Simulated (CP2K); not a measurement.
# C4H6 (2-butyne) at PBE0/cc-pVDZ

What is the energy change on altering one bond length of C4H6 (2-butyne) at PBE0/cc-pVDZ? 

The calculation is run with CP2K 2026.2.

2 further runs of the same task are left out: 2 that didn't finish.

## 1. The structure to begin with

C4H6: 10 atoms, total charge 0, spin state singlet. As SMILES, `CC#CC`. The shape is that of a PBE0-D4/def2-TZVP optimisation.

Bond lengths: C1–C2 1.451 Å, C2–C3 1.202 Å, C3–C4 1.451 Å, C1–H5 1.093 Å, C1–H6 1.093 Å, C1–H7 1.093 Å, C4–H8 1.093 Å, C4–H9 1.093 Å, C4–H10 1.093 Å. Some angles: C1–C2–C3 180.0°, C2–C3–C4 180.0°, C2–C1–H5 111.1°, C2–C1–H6 111.1°, C2–C1–H7 111.1°, C3–C4–H8 111.1°, C3–C4–H9 111.1°, C3–C4–H10 111.1°, H5–C1–H6 107.8°, H5–C1–H7 107.8°.

## 2. A single-point energy at PBE0/cc-pVDZ

Input file run.inp:

```
&GLOBAL
    PROJECT run
    RUN_TYPE ENERGY
    PRINT_LEVEL MEDIUM
&END GLOBAL

&FORCE_EVAL
    METHOD QUICKSTEP
    &DFT
        BASIS_SET_FILE_NAME ./cc_pvdz.basis
        POTENTIAL_FILE_NAME POTENTIAL
        &QS
            METHOD GAPW
            EPS_DEFAULT 1.0E-10
        &END QS
        &MGRID
            CUTOFF 280
            REL_CUTOFF 50
            NGRIDS 4
        &END MGRID
        ! no periodic images
        &POISSON
            PERIODIC NONE
            POISSON_SOLVER MULTIPOLE
        &END POISSON
        ! self-consistent field
        &SCF
            SCF_GUESS ATOMIC
            EPS_SCF 1.0E-07
            MAX_SCF 150
            ADDED_MOS 10
            &DIAGONALIZATION
                ALGORITHM STANDARD
            &END DIAGONALIZATION
            &MIXING
                METHOD DIRECT_P_MIXING
                ALPHA 0.4
            &END MIXING
        &END SCF
        ! exchange and correlation
        &XC
            &XC_FUNCTIONAL
                &HYB_GGA_XC_PBEH
                &END HYB_GGA_XC_PBEH
            &END XC_FUNCTIONAL
            &HF
                FRACTION 0.25
                &SCREENING
                    EPS_SCHWARZ 1.0E-10
                &END SCREENING
                &MEMORY
                    MAX_MEMORY 1050
                &END MEMORY
            &END HF
        &END XC
        &PRINT
            &MOMENTS
                PERIODIC F
                REFERENCE COM
                MAX_MOMENT 1
            &END MOMENTS
            &MO ON
                ENERGIES T
                OCCUPATION_NUMBERS T
                NDIGITS 6
                &EACH
                    QS_SCF 0
                &END EACH
                ADD_LAST NUMERIC
            &END MO
            &LOWDIN ON
            &END LOWDIN
            &HIRSHFELD OFF
            &END HIRSHFELD
            &MO_MOLDEN ON
                NDIGITS 8
            &END MO_MOLDEN
        &END PRINT
    &END DFT
    &SUBSYS
        &CELL
            ABC 10.8 11.1 11.4
            PERIODIC NONE
        &END CELL
        &COORD
            UNIT bohr
            C     -1.8678053     2.2890253    -2.4908480
            C     -0.5364932     0.6632939    -0.7286784
            C      0.5665399    -0.6831360     0.7303791
            C      1.8993637    -2.3083005     2.4919818
            H     -2.9396580     1.1776773    -3.8629781
            H     -3.1960938     3.5250951    -1.5038440
            H     -0.5504772     3.4859778    -3.5387011
            H      3.9362995    -2.2586007     2.1535319
            H      1.5688506    -1.7181390     4.4436910
            H      1.2765100    -4.2694582     2.3111351
        &END COORD
        &TOPOLOGY
            &CENTER_COORDINATES
            &END CENTER_COORDINATES
        &END TOPOLOGY
        &KIND C
            BASIS_SET cc-pVDZ
            POTENTIAL ALL
            LEBEDEV_GRID 194
            RADIAL_GRID 100
        &END KIND
        &KIND H
            BASIS_SET cc-pVDZ
            POTENTIAL ALL
            LEBEDEV_GRID 194
            RADIAL_GRID 100
        &END KIND
    &END SUBSYS
&END FORCE_EVAL
```

Started as:

```bash
OMP_NUM_THREADS=1 cp2k.psmp -i run.inp -o run.out
```

The program printed:

```text
CP2K| version string:                                       CP2K version 2026.2
[...]
 GLOBAL| Method name                                                        CP2K
[...]
 GLOBAL| Run type                                                         ENERGY
[...]
 DFT| Spin restricted Kohn-Sham (RKS) calculation                            RKS
 DFT| Multiplicity                                                             1
[...]
 DFT| Charge                                                                   0
[...]
 FUNCTIONAL| HYB_GGA_XC_PBEH:
[...]
 QS| Method:                                                                GAPW
[...]
 QS| Density cutoff [a.u.]:                                                140.0
[...]
 QS| Relative density cutoff [a.u.]:                                        25.0
[...]
                             - Atoms:                                         10
[...]
                             - Spherical basis functions:                     86
[...]
 Number of electrons:                                                         30
[...]
     1 P_Mix/Diag. 0.40E+00    4.0     0.92296421      -156.5879636443 -1.57E+02
[...]
    14 DIIS/Diag.  0.62E-07    1.4     0.00000008      -155.7854182512  8.53E-14
  *** SCF run converged in    14 steps ***
[...]
  Overlap energy of the core charge distribution:               0.00007129638761
  Self energy of the core charge distribution:               -124.91383022942121
  Core Hamiltonian energy:                                    -26.38985706084853
  Hartree energy:                                              50.96765794144260
  Exchange-correlation energy:                                 -7.28032707881578
  Hartree-Fock Exchange energy:                                -5.70820013382924
[...]
                     Mulliken Population Analysis
 #  Atom  Element  Kind  Atomic population                           Net charge
       1     C        1          6.008862                             -0.008862
       2     C        1          6.212737                             -0.212737
       3     C        1          6.212651                             -0.212651
       4     C        1          6.008863                             -0.008863
       5     H        2          0.926203                              0.073797
       6     H        2          0.926183                              0.073817
       7     H        2          0.926200                              0.073800
       8     H        2          0.925984                              0.074016
       9     H        2          0.926189                              0.073811
      10     H        2          0.926128                              0.073872
 # Total charge                             30.000000                 -0.000000
[...]
  Dipole moment [Debye]
    X=  0.2875902E-02 Y= -0.1714074E-02 Z=  0.1734972E-02  Total=      0.0037708
 ENERGY| Total FORCE_EVAL ( QS ) energy [hartree]           -155.785418251199417
[...]
```

Run time: 23 s. Hardware: 1 thread of Arm Neoverse V2, shared host; peak memory 0.81 GiB.

## 3. The distorted shape, same level

Input file calc.inp:

```
&FORCE_EVAL
    METHOD QUICKSTEP
    &DFT
        BASIS_SET_FILE_NAME ./cc_pvdz.basis
        POTENTIAL_FILE_NAME POTENTIAL
        # Quickstep
        &QS
            METHOD GAPW
            EPS_DEFAULT 1.0E-10
        &END
        &MGRID
            CUTOFF 280
            REL_CUTOFF 50
            NGRIDS 4
        &END
        &POISSON
            PERIODIC NONE
            POISSON_SOLVER MULTIPOLE
        &END
        # self-consistent field
        &SCF
            SCF_GUESS ATOMIC
            EPS_SCF 1.0E-07
            MAX_SCF 40
            &OT
                MINIMIZER CG
                PRECONDITIONER FULL_SINGLE_INVERSE
            &END
            &OUTER_SCF
                EPS_SCF 1.0E-07
                MAX_SCF 10
            &END
        &END
        # exchange and correlation
        &XC
            &XC_FUNCTIONAL
                &HYB_GGA_XC_PBEH
                &END
            &END
            # exact exchange
            &HF
                FRACTION 0.25
                &SCREENING
                    EPS_SCHWARZ 1.0E-10
                &END
                &MEMORY
                    MAX_MEMORY 1050
                &END
            &END
        &END
        &PRINT
            &MOMENTS
                PERIODIC F
                REFERENCE COM
                MAX_MOMENT 1
            &END
            &MO_CUBES
                NLUMO 3
                NHOMO -1
                WRITE_CUBE F
            &END
            &LOWDIN ON
            &END
            &HIRSHFELD OFF
            &END
        &END
    &END
    # structure
    &SUBSYS
        # vacuum box
        &CELL
            ABC 11.6 12.2 12.5
            PERIODIC NONE
        &END
        &COORD
            C     -1.833776     2.243631    -2.437069
            C     -0.283900     0.351000    -0.385600
            C      0.299800    -0.361500     0.386500
            C      1.005100    -1.221500     1.318700
            H     -2.400976     1.655531    -3.163169
            H     -2.536676     2.897731    -1.914769
            H     -1.136676     2.877031    -2.991569
            H      2.083000    -1.195200     1.139600
            H      0.830200    -0.909200     2.351500
            H      0.675500    -2.259300     1.223000
        &END
        &TOPOLOGY
            &CENTER_COORDINATES
            &END
        &END
        &KIND C
            BASIS_SET cc-pVDZ
            POTENTIAL ALL
            LEBEDEV_GRID 194
            RADIAL_GRID 100
        &END
        &KIND H
            BASIS_SET cc-pVDZ
            POTENTIAL ALL
            LEBEDEV_GRID 194
            RADIAL_GRID 100
        &END
    &END
&END

&GLOBAL
    PROJECT_NAME calc
    RUN_TYPE ENERGY
    PRINT_LEVEL MEDIUM
&END
```

Started as:

```bash
OMP_NUM_THREADS=1 cp2k.psmp calc.inp > calc.out
```

The program printed, cut to the lines that bear on the results:

```text
CP2K| version string:                                       CP2K version 2026.2
[...]
 GLOBAL| Method name                                                        CP2K
[...]
 GLOBAL| Run type                                                         ENERGY
[...]
 DFT| Spin restricted Kohn-Sham (RKS) calculation                            RKS
 DFT| Multiplicity                                                             1
[...]
 DFT| Charge                                                                   0
[...]
 FUNCTIONAL| HYB_GGA_XC_PBEH:
[...]
 QS| Method:                                                                GAPW
[...]
 QS| Density cutoff [a.u.]:                                                140.0
[...]
 QS| Relative density cutoff [a.u.]:                                        25.0
[...]
                             - Atoms:                                         10
[...]
                             - Spherical basis functions:                     86
[...]
 Number of electrons:                                                         30
[...]
     1 OT CG       0.80E-01    3.6     0.44280856      -144.0998294507 -1.44E+02
[...]
    24 OT CG       0.20E-01    1.4     0.00000010      -155.5367368731  2.84E-14
  *** SCF run converged in    24 steps ***
[...]
  Overlap energy of the core charge distribution:               0.00007094022051
  Self energy of the core charge distribution:               -124.91383022942121
  Core Hamiltonian energy:                                    -26.83512883219939
  Hartree energy:                                              51.49367083929561
  Exchange-correlation energy:                                 -7.10240102838590
  Hartree-Fock Exchange energy:                                -5.63557410915122
[...]
                     Mulliken Population Analysis
 #  Atom  Element  Kind  Atomic population                           Net charge
       1     C        1          6.071817                             -0.071817
       2     C        1          6.521643                             -0.521643
       3     C        1          5.944908                              0.055092
       4     C        1          5.999646                              0.000354
[...]
  Dipole moment [Debye]
    X= -0.1448853E+01 Y=  0.1769489E+01 Z= -0.1917339E+01  Total=      2.9843689
[...]
 HOMO - LUMO gap [eV] :    1.947837
 ENERGY| Total FORCE_EVAL ( QS ) energy [hartree]           -155.536736873067980
[...]
```

It took 5.6 min on 1 thread of Arm Neoverse V2, shared host; peak memory 0.85 GiB.

## 4. Results

At PBE0/cc-pVDZ:

```
                                                         quantity          value
                                        first shape: total energy  -155.78542 Eh
                                       first shape: dipole moment         0.00 D
                                         first shape: HOMO energy       -6.97 eV
                                         first shape: LUMO energy        1.93 eV
                                       first shape: HOMO–LUMO gap        8.90 eV
                                    distorted shape: total energy  -155.53674 Eh
                                   distorted shape: dipole moment         2.98 D
                                     distorted shape: HOMO energy       -6.80 eV
                                     distorted shape: LUMO energy       -4.85 eV
                                   distorted shape: HOMO–LUMO gap        1.95 eV
energy change with the C1–C2 bond stretched from 1.451 to 3.193 Å       6.767 eV
```

One bond (distorted shape) is far stretched, which a spin-restricted single reference describes badly; a broken-symmetry solution may lie lower. With the C1–C2 bond stretched from 1.451 to 3.193 Å the energy rises by 6.77 eV (156 kcal/mol). The first shape isn't relaxed at this level, so the change isn't measured from a minimum. A restricted reference can't describe the breaking bond well at this length.
